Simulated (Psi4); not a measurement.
# AlH3 (SMILES [H][Al]([H])[H]): M06-2X/pcseg-2 (sweep point 10)

Aim: the vertical ionisation energy of AlH3 at M06-2X/pcseg-2 (sweep point 10), from 2 runs. Input form: a Python script.

The results are computed with Psi4 1.11.

### Step 1. The system as given

AlH3: 4 atoms, total charge 0, spin state singlet. SMILES: `[H][Al]([H])[H]`. Geometry: a GFN2-xTB relaxation, a rough one for these elements and not checked as a minimum.

Bond lengths: Al1–H2 1.553 Å, Al1–H3 1.553 Å, Al1–H4 1.553 Å. Angles: H2–Al1–H3 120.0°, H2–Al1–H4 120.0°, H3–Al1–H4 120.0°.

### Step 2. The energy at M06-2X/pcseg-2 (sweep point 10)

The input, run.py:

```python
import psi4

psi4.set_memory('1600 MB')
psi4.set_num_threads(1)
psi4.set_output_file('run.log', False)

geom = psi4.geometry("""
0 1
Al    -0.000010    -0.000020     0.000020
H      1.552650    -0.030520     0.014610
H     -0.749810     1.359840    -0.019120
H     -0.802830    -1.329300     0.004480
symmetry c1
""")

psi4.set_options({
    'puream': True,
    'scf_type': 'pk',
    'dft_radial_points': 99,
    'dft_spherical_points': 590,
})

energy_value = psi4.energy('m06-2x/pcseg-2')
print(f'total energy {energy_value:.8f} hartree = {energy_value * 27.211386:.5f} eV')
for k, v in sorted(psi4.core.scalar_variables().items()):
    print(f'{k:45s} {v:18.10f}')
```

On the command line:

```
$ python run.py
```

run.log:

```text
[...]
  Running in c1 symmetry.
[...]
  Nuclear repulsion =   13.879459646128723
[...]
  Multiplicity = 1
[...]
  Nalpha       = 8
  Nbeta        = 8
[...]
    Number of basis functions: 76
[...]
   @RKS iter   1:  -244.16053802257744   -4.69706e-01   2.17571e-03 DIIS/ADIIS
[...]
   @RKS iter   6:  -244.17506772046607   -2.18737e-08   1.35843e-07 DIIS
[...]
    Orbital Energies [Eh]
    ---------------------
    Doubly Occupied:
       1A    -56.814923     2A     -4.366867     3A     -2.874057
       4A     -2.868111     5A     -2.868110     6A     -0.486847
       7A     -0.359270     8A     -0.359261
[...]
  @RKS Final Energy:  -244.17506772046607
   => Energetics <=
    Nuclear Repulsion Energy =             13.8794596461287227
    One-Electron Energy =                -366.5106234532705685
    Two-Electron Energy =                 117.8278841812504965
    DFT Exchange-Correlation Energy =      -9.3717880945747165
    Empirical Dispersion Energy =           0.0000000000000000
    VV10 Nonlocal Energy =                  0.0000000000000000
    Total Energy =                       -244.1750677204660462
[...]
 Multipole Moments:
 ------------------------------------------------------------------------------------
     Multipole            Electronic (a.u.)      Nuclear  (a.u.)        Total (a.u.)
 ------------------------------------------------------------------------------------
 L = 1.  Multiply by 2.5417464519 to convert [e a0] to [Debye]
 Dipole X            :         -0.0000588            0.0000350           -0.0000238
 Dipole Y            :         -0.0001305            0.0000699           -0.0000606
 Dipole Z            :          0.0001377           -0.0000787            0.0000590
 Magnitude           :                                                    0.0000879
[...]
```

Standard output:

```text
total energy -244.17506772 hartree = -6644.34202 eV
CURRENT ENERGY                                   -244.1750677205
CURRENT REFERENCE ENERGY                         -244.1750677205
DD SOLVATION ENERGY                                 0.0000000000
DFT FUNCTIONAL TOTAL ENERGY                      -244.1750677205
DFT TOTAL ENERGY                                 -244.1750677205
DFT VV10 ENERGY                                     0.0000000000
DFT XC ENERGY                                      -9.3717880946
GRID ELECTRONS ALPHA                                7.9999999726
GRID ELECTRONS BETA                                 7.9999999726
GRID ELECTRONS TOTAL                               15.9999999453
NUCLEAR REPULSION ENERGY                           13.8794596461
ONE-ELECTRON ENERGY                              -366.5106234533
PCM POLARIZATION ENERGY                             0.0000000000
PE ENERGY                                           0.0000000000
SCF ITERATION ENERGY                             -244.1750677205
SCF ITERATIONS                                      6.0000000000
SCF TOTAL ENERGY                                 -244.1750677205
TWO-ELECTRON ENERGY                               117.8278841813
XC GRID RADIAL POINTS                              99.0000000000
XC GRID SPHERICAL POINTS                          590.0000000000
XC GRID TOTAL POINTS                           225507.0000000000
```

Wall time 9.9 s (1 thread of Intel Xeon Platinum 8375C at 2.90GHz (Ice Lake), shared host); peak memory 0.83 GiB.

### Step 3. The doublet cation, same level

The input, alh3.py:

```python
import psi4

psi4.set_memory('1600 MB')
psi4.set_num_threads(1)
psi4.set_output_file('alh3.out', False)

geom = psi4.geometry("""
1 2
Al    -0.000010    -0.000020     0.000020
H      1.552650    -0.030520     0.014610
H     -0.749810     1.359840    -0.019120
H     -0.802830    -1.329300     0.004480
units angstrom
symmetry c1
""")

psi4.set_options({
    'basis': 'pcseg-2',
    'reference': 'uks',
    'puream': True,
    'scf_type': 'pk',
    'dft_radial_points': 99,
    'dft_spherical_points': 590,
    'maxiter': 100,
})

result, w = psi4.energy("m06-2x", molecule=geom, return_wfn=True)
print(f'total energy {result:.8f} hartree = {result * 27.211386:.5f} eV')
```

On the command line:

```
$ python alh3.py
```

alh3.out:

```text
[...]
  Running in c1 symmetry.
[...]
  Nuclear repulsion =   13.879459646128723
[...]
  Multiplicity = 2
[...]
  Nalpha       = 8
  Nbeta        = 7
[...]
    Number of basis functions: 76
[...]
   @UKS iter   1:  -243.73860011696269   -4.77678e-02   1.95092e-03 DIIS/ADIIS
[...]
   @UKS iter  18:  -243.75849485660007   -6.47347e-09   1.82423e-07 DIIS
[...]
   @S^2 Observed:                7.732079531E-01
[...]
    Orbital Energies [Eh]
    ---------------------
    Alpha Occupied:
       1A    -57.127252     2A     -4.675083     3A     -3.181767
       4A     -3.180347     5A     -3.174102     6A     -0.811260
       7A     -0.720920     8A     -0.615928
    Alpha Virtual:
       9A     -0.278267    10A     -0.183804    11A     -0.147323
      12A     -0.142099    13A     -0.076247    14A     -0.069588
      15A     -0.056371    16A     -0.050976    17A      0.074272
      18A      0.084271    19A      0.109653    20A      0.141963
      21A      0.178500    22A      0.343065    23A      0.380051
      24A      0.425859    25A      0.472946    26A      0.538089
[...]
  @UKS Final Energy:  -243.75849485660007
   => Energetics <=
    Nuclear Repulsion Energy =             13.8794596461287227
    One-Electron Energy =                -361.6397832373722849
    Two-Electron Energy =                 113.2253749141626002
    DFT Exchange-Correlation Energy =      -9.2235461795191451
    Empirical Dispersion Energy =           0.0000000000000000
    VV10 Nonlocal Energy =                  0.0000000000000000
    Total Energy =                       -243.7584948566000662
[...]
 Multipole Moments:
 ------------------------------------------------------------------------------------
     Multipole            Electronic (a.u.)      Nuclear  (a.u.)        Total (a.u.)
 ------------------------------------------------------------------------------------
 L = 1.  Multiply by 2.5417464519 to convert [e a0] to [Debye]
 Dipole X            :          0.3674741            0.0000350            0.3675091
 Dipole Y            :          0.6090561            0.0000699            0.6091260
 Dipole Z            :         -0.0019572           -0.0000787           -0.0020359
 Magnitude           :                                                    0.7114082
[...]
```

On the terminal:

```text
total energy -243.75849486 hartree = -6633.00649 eV
```

It took 32 s on 1 thread of Intel Xeon Platinum 8375C at 2.90GHz (Ice Lake), shared host; peak memory 0.83 GiB.

### Step 4. Summary of results

At M06-2X/pcseg-2 (sweep point 10):

| quantity | value |
| --- | --- |
| singlet AlH3: total energy | -244.17507 Eh |
| singlet AlH3: dipole moment | 0.00 D |
| singlet AlH3: HOMO energy | -9.78 eV |
| singlet AlH3: LUMO energy | -1.23 eV |
| singlet AlH3: HOMO–LUMO gap | 8.55 eV |
| doublet cation: total energy | -243.75849 Eh |
| doublet cation: HOMO energy (highest over α and β) | -16.21 eV |
| doublet cation: LUMO energy (lowest over α and β) | -12.97 eV |
| doublet cation: ⟨S²⟩ | 0.773 |
| vertical ionisation energy (to the doublet cation) | 11.336 eV |

Removing an electron at fixed nuclei costs 11.34 eV (1094 kJ/mol). −ε(HOMO) before ionisation, 9.78 eV, is 1.56 eV below this ionisation energy.
